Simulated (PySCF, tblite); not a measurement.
# C5H7O−: a rotation path, then NMR shifts on frames, part 2 of 2

tblite 0.8.0 and PySCF 2.14.0. Atoms count from 0.

### Step 5. Shielding tensors: image 6, PBE0/pcSseg-1

Job settings and geometry (Å):

```
{"job": {"kind": "nmr", "xc": "PBE0", "basis": "pcSseg-1", "pop": false}, "charge": -1, "multiplicity": 1}
C      2.727500    -0.115700     0.006000
C      1.308400     0.017400     0.297000
C      0.145400     0.161700     0.572100
C     -1.264600     0.276100     0.787300
C     -2.140900    -0.108700    -0.542700
O     -2.669100     0.897200    -1.148700
H      3.303500    -0.192000     0.933700
H      3.084500     0.753400    -0.551800
H      2.918300    -1.008000    -0.596100
H     -1.564400    -0.370900     1.620000
H     -1.528600     1.308900     1.028200
H     -2.894500    -0.873200    -0.129000
H     -1.429900    -0.745700    -1.172500
```

Method: GIAO PBE0/pcSseg-1 NMR shielding, non-relativistic, gas phase.

What it wrote:

```text
coarse grid: 10856 points
cycle   1  E = -269.2611298172  dE =  7.616e-01  |g| = 9.876e-01  |ddm| = 3.562e+00
cycle   2  E = -263.5806982794  dE =  5.680e+00  |g| = 3.075e+00  |ddm| = 2.434e+01
cycle   3  E = -269.3530096134  dE = -5.772e+00  |g| = 6.087e-01  |ddm| = 2.452e+01
cycle   4  E = -269.4393274811  dE = -8.632e-02  |g| = 4.125e-01  |ddm| = 9.024e-01
cycle   5  E = -269.4645993337  dE = -2.527e-02  |g| = 2.350e-01  |ddm| = 5.828e-01
cycle   6  E = -269.4780943298  dE = -1.349e-02  |g| = 6.708e-02  |ddm| = 3.206e-01
cycle   7  E = -269.4791564465  dE = -1.062e-03  |g| = 1.326e-02  |ddm| = 7.430e-02
cycle   8  E = -269.4791971225  dE = -4.068e-05  |g| = 4.531e-03  |ddm| = 1.714e-02
cycle   9  E = -269.4792013168  dE = -4.194e-06  |g| = 6.097e-04  |ddm| = 4.919e-03
final grid: 104856 points
cycle  10  E = -269.5271240550  dE = -1.714e-05  |g| = 8.971e-03  |ddm| = 4.633e-02
cycle  11  E = -269.5270994818  dE =  2.457e-05  |g| = 1.449e-02  |ddm| = 2.487e-02
cycle  12  E = -269.5271396727  dE = -4.019e-05  |g| = 1.768e-03  |ddm| = 1.848e-02
cycle  13  E = -269.5271403413  dE = -6.687e-07  |g| = 1.864e-04  |ddm| = 2.595e-03
cycle  14  E = -269.5271403442  dE = -2.885e-09  |g| = 1.457e-04  |ddm| = 2.436e-04
cycle  15  E = -269.5271403491  dE = -4.883e-09  |g| = 3.760e-05  |ddm| = 1.517e-04
cycle  16  E = -269.5271403494  dE = -3.167e-10  |g| = 1.245e-05  |ddm| = 4.896e-05
converged SCF energy = -269.5271403494

GIAO shielding tensors (ppm)
atom      isotropic    diamagn.    paramagn.     s11        s22        s33       span
  0 C      179.455     251.330     -71.875    172.216    173.287    192.863     20.647
  1 C      115.390     265.891    -150.501     41.114     58.036    247.020    205.906
  2 C       84.459     263.604    -179.145    -13.600     -0.030    267.008    280.608
  3 C      147.879     252.945    -105.067    112.153    154.940    176.543     64.390
  4 C       93.864     234.154    -140.290     56.887     74.571    150.134     93.246
  5 O      149.428     395.408    -245.980    -29.774    150.320    327.737    357.511
  6 H       29.717      28.232       1.486     24.401     28.267     36.484     12.083
  7 H       29.642      29.422       0.220     24.525     28.302     36.098     11.573
  8 H       29.712      29.808      -0.096     24.544     28.263     36.330     11.786
  9 H       29.197      31.096      -1.899     25.521     29.260     32.809      7.288
 10 H       30.843      31.076      -0.234     27.344     29.861     35.323      7.979
 11 H       24.297      26.707      -2.410     19.265     24.605     29.022      9.756
 12 H       25.014      28.576      -3.562     20.861     24.576     29.606      8.745
```

Wall time 8.1 s (1 thread of AMD EPYC 7R13, shared host); peak memory 0.69 GiB.

This run: δ C2 102.5, C4 93.1, C1 71.5, C3 39.0, H11 7.42, H12 6.70 ppm.

### Step 6. Nuclear shieldings: image 7, PBE0/pcSseg-1

Job settings and geometry (Å):

```
{"job": {"kind": "nmr", "xc": "PBE0", "basis": "pcSseg-1", "pop": false}, "charge": -1, "multiplicity": 1}
C      2.728800    -0.086100    -0.004400
C      1.309400     0.023800     0.293800
C      0.144900     0.149500     0.570000
C     -1.265400     0.241600     0.795800
C     -2.134600    -0.107700    -0.542200
O     -2.459500     0.905400    -1.265300
H      3.308300    -0.185700     0.918900
H      3.074800     0.803700    -0.535600
H      2.926500    -0.956900    -0.635100
H     -1.556000    -0.441800     1.603200
H     -1.539400     1.262400     1.074800
H     -3.025300    -0.692100    -0.101500
H     -1.516800    -0.915500    -1.068800
```

Method: GIAO PBE0/pcSseg-1 NMR shielding, non-relativistic, gas phase.

What it wrote:

```text
coarse grid: 10856 points
cycle   1  E = -269.2609211927  dE =  7.656e-01  |g| = 9.896e-01  |ddm| = 3.581e+00
cycle   2  E = -263.5777651513  dE =  5.683e+00  |g| = 3.041e+00  |ddm| = 2.512e+01
cycle   3  E = -269.3481027228  dE = -5.770e+00  |g| = 6.274e-01  |ddm| = 2.530e+01
cycle   4  E = -269.4380919639  dE = -8.999e-02  |g| = 4.246e-01  |ddm| = 8.891e-01
cycle   5  E = -269.4644841187  dE = -2.639e-02  |g| = 2.442e-01  |ddm| = 6.157e-01
cycle   6  E = -269.4792159763  dE = -1.473e-02  |g| = 6.993e-02  |ddm| = 3.464e-01
cycle   7  E = -269.4803641402  dE = -1.148e-03  |g| = 1.402e-02  |ddm| = 8.092e-02
cycle   8  E = -269.4804095359  dE = -4.540e-05  |g| = 5.002e-03  |ddm| = 1.870e-02
cycle   9  E = -269.4804146306  dE = -5.095e-06  |g| = 6.487e-04  |ddm| = 5.810e-03
final grid: 104856 points
cycle  10  E = -269.5284200028  dE = -1.800e-05  |g| = 8.937e-03  |ddm| = 4.202e-02
cycle  11  E = -269.5283961575  dE =  2.385e-05  |g| = 1.436e-02  |ddm| = 2.486e-02
cycle  12  E = -269.5284354447  dE = -3.929e-05  |g| = 1.771e-03  |ddm| = 1.896e-02
cycle  13  E = -269.5284361179  dE = -6.732e-07  |g| = 1.815e-04  |ddm| = 2.800e-03
cycle  14  E = -269.5284361213  dE = -3.466e-09  |g| = 1.310e-04  |ddm| = 2.360e-04
cycle  15  E = -269.5284361252  dE = -3.825e-09  |g| = 4.060e-05  |ddm| = 1.454e-04
cycle  16  E = -269.5284361255  dE = -3.687e-10  |g| = 1.316e-05  |ddm| = 4.929e-05
converged SCF energy = -269.5284361255

GIAO shielding tensors (ppm)
atom      isotropic    diamagn.    paramagn.     s11        s22        s33       span
  0 C      179.506     251.483     -71.977    172.177    173.351    192.988     20.811
  1 C      116.832     266.068    -149.236     41.264     56.083    253.149    211.885
  2 C       83.766     263.400    -179.634    -14.067     -0.415    265.780    279.847
  3 C      148.022     253.441    -105.419    118.993    150.567    174.506     55.513
  4 C       94.728     233.304    -138.576     59.628     74.569    149.987     90.359
  5 O      153.648     398.023    -244.376    -24.704    173.208    312.439    337.143
  6 H       29.749      28.305       1.444     24.424     28.293     36.528     12.105
  7 H       29.638      29.480       0.157     24.541     28.297     36.075     11.534
  8 H       29.716      29.892      -0.177     24.503     28.257     36.387     11.884
  9 H       29.483      31.123      -1.640     25.383     29.648     33.417      8.034
 10 H       30.724      30.791      -0.067     27.117     29.589     35.467      8.349
 11 H       24.456      26.302      -1.846     19.067     24.648     29.654     10.587
 12 H       24.942      28.251      -3.309     20.965     24.560     29.301      8.336
```

Wall time 8.1 s (1 thread of AMD EPYC 7R13, shared host); peak memory 0.69 GiB.

This run: δ C2 103.2, C4 92.2, C1 70.1, C3 38.9, H11 7.26, H12 6.78 ppm.

### Step 7. Shielding tensors: image 8, PBE0/pcSseg-1

Job settings and geometry (Å):

```
{"job": {"kind": "nmr", "xc": "PBE0", "basis": "pcSseg-1", "pop": false}, "charge": -1, "multiplicity": 1}
C      2.743400    -0.050600    -0.004700
C      1.323000     0.045500     0.292400
C      0.150200     0.145200     0.541000
C     -1.259400     0.207600     0.785500
C     -2.148500    -0.113200    -0.539800
O     -2.262800     0.843400    -1.390200
H      3.321600    -0.222700     0.908900
H      3.096700     0.873700    -0.467600
H      2.934900    -0.876500    -0.694400
H     -1.527800    -0.518700     1.563000
H     -1.542700     1.211100     1.113400
H     -3.143900    -0.458700    -0.063700
H     -1.689200    -1.085800    -0.940000
```

Level: GIAO PBE0/pcSseg-1 NMR shielding, non-relativistic, gas phase.

What it wrote:

```text
coarse grid: 10856 points
cycle   1  E = -269.2614231342  dE =  7.675e-01  |g| = 9.911e-01  |ddm| = 3.641e+00
cycle   2  E = -263.8852447219  dE =  5.376e+00  |g| = 3.033e+00  |ddm| = 2.836e+01
cycle   3  E = -269.3645375445  dE = -5.479e+00  |g| = 5.972e-01  |ddm| = 2.858e+01
cycle   4  E = -269.4439406295  dE = -7.940e-02  |g| = 4.035e-01  |ddm| = 8.812e-01
cycle   5  E = -269.4669757496  dE = -2.304e-02  |g| = 2.412e-01  |ddm| = 6.541e-01
cycle   6  E = -269.4809920155  dE = -1.402e-02  |g| = 6.628e-02  |ddm| = 3.057e-01
cycle   7  E = -269.4820305298  dE = -1.039e-03  |g| = 1.283e-02  |ddm| = 7.359e-02
cycle   8  E = -269.4820687423  dE = -3.821e-05  |g| = 4.454e-03  |ddm| = 1.633e-02
cycle   9  E = -269.4820728309  dE = -4.089e-06  |g| = 6.071e-04  |ddm| = 5.791e-03
final grid: 104856 points
cycle  10  E = -269.5301510627  dE = -1.858e-05  |g| = 8.863e-03  |ddm| = 4.306e-02
cycle  11  E = -269.5301282644  dE =  2.280e-05  |g| = 1.415e-02  |ddm| = 2.607e-02
cycle  12  E = -269.5301663327  dE = -3.807e-05  |g| = 1.769e-03  |ddm| = 2.037e-02
cycle  13  E = -269.5301670064  dE = -6.737e-07  |g| = 1.954e-04  |ddm| = 2.914e-03
cycle  14  E = -269.5301670081  dE = -1.757e-09  |g| = 1.729e-04  |ddm| = 2.833e-04
cycle  15  E = -269.5301670152  dE = -7.031e-09  |g| = 3.844e-05  |ddm| = 1.802e-04
cycle  16  E = -269.5301670155  dE = -3.387e-10  |g| = 1.264e-05  |ddm| = 5.679e-05
converged SCF energy = -269.5301670155

GIAO shielding tensors (ppm)
atom      isotropic    diamagn.    paramagn.     s11        s22        s33       span
  0 C      179.630     251.826     -72.196    172.046    173.698    193.146     21.099
  1 C      117.753     266.579    -148.826     41.219     52.150    259.890    218.671
  2 C       84.066     262.189    -178.123    -12.331     -0.989    265.518    277.849
  3 C      148.417     254.269    -105.852    129.016    143.750    172.485     43.469
  4 C       96.017     232.323    -136.305     60.007     74.692    153.353     93.346
  5 O      165.258     401.138    -235.881     -1.625    201.774    295.626    297.251
  6 H       29.827      28.413       1.414     24.537     28.346     36.599     12.061
  7 H       29.663      29.504       0.159     24.601     28.297     36.091     11.490
  8 H       29.683      30.115      -0.432     24.355     28.281     36.414     12.059
  9 H       29.823      31.282      -1.459     25.435     30.010     34.025      8.590
 10 H       30.439      30.632      -0.193     26.560     29.153     35.604      9.043
 11 H       24.688      25.851      -1.163     19.125     24.691     30.248     11.123
 12 H       24.861      27.726      -2.865     20.784     24.447     29.351      8.567
```

Run time: 8.1 s. Hardware: 1 thread of AMD EPYC 7R13, shared host; peak memory 0.69 GiB.

Key values: δ C2 102.9, C4 90.9, C1 69.2, C3 38.5, H11 7.03, H12 6.86 ppm.

### Step 8. Run by run: NMR shifts

Shifts (ppm) of some atoms, chosen among heavy atoms and hydrogens apart, with basis size and wall time:

| frame | C2 | C4 | C1 | C3 | H11 | H9 | O5 | functions | time |
| --- | --- | --- | --- | --- | --- | --- | --- | --- | --- |
| image 0 | 98.4 | 93.9 | 73.2 | 37.6 | 6.64 | 1.67 | 168.0 | 137 | 10 s |
| image 3 | 99.2 | 94.1 | 74.2 | 38.1 | 7.24 | 2.53 | 176.5 | 137 | 9.1 s |
| image 6 | 102.5 | 93.1 | 71.5 | 39.0 | 7.42 | 2.52 | 186.7 | 137 | 8.1 s |
| image 7 | 103.2 | 92.2 | 70.1 | 38.9 | 7.26 | 2.23 | 182.4 | 137 | 8.1 s |
| image 8 | 102.9 | 90.9 | 69.2 | 38.5 | 7.03 | 1.89 | 170.8 | 137 | 8.1 s |

### Step 9. What came out

The summary covers parts 1 to 2.

| quantity | value |
| --- | --- |
| barrier | 0.114 eV (2.6 kcal/mol) at image 6 |
| end to end (GFN2-xTB) | 0.098 eV |
| 13C shifts against TMS (PBE0/pcSseg-1, image 0) | 98.4, 93.9, 73.2, 37.6, 7.2 ppm |
| 1H shifts against TMS (PBE0/pcSseg-1, image 0) | 6.64, 6.64, 2.04, 1.96, 1.94, 1.67, 1.65 ppm |
| 17O shifts against H2O (PBE0/pcSseg-1, image 0) | 168.0 ppm |
| range of the shift of O5 | 168.0 to 186.7 ppm |

In words: Along the band the dihedral turns by 102°, and the top (dihedral 254°) lies 2.6 kcal/mol above the start (GFN2-xTB, rough), so at room temperature this motion is fast. The top was not checked by a frequency run. Shifts at one fixed geometry are not the observed spectrum, which averages over the motion. In the first frame run (image 0): Shielding is most anisotropic at O5 (span 300 ppm, paramagnetic term -223 ppm). Across the 5 runs the shift of O5 moves most, between 168.0 (image 0) and 186.7 ppm (image 6). At PBE0/pcSseg-1 the HOMO lies above zero (+0.57 eV), as often for anions in the gas phase: self-interaction error lifts it, or the electron is held by the finite basis alone; counter-ions and solvent are missing.
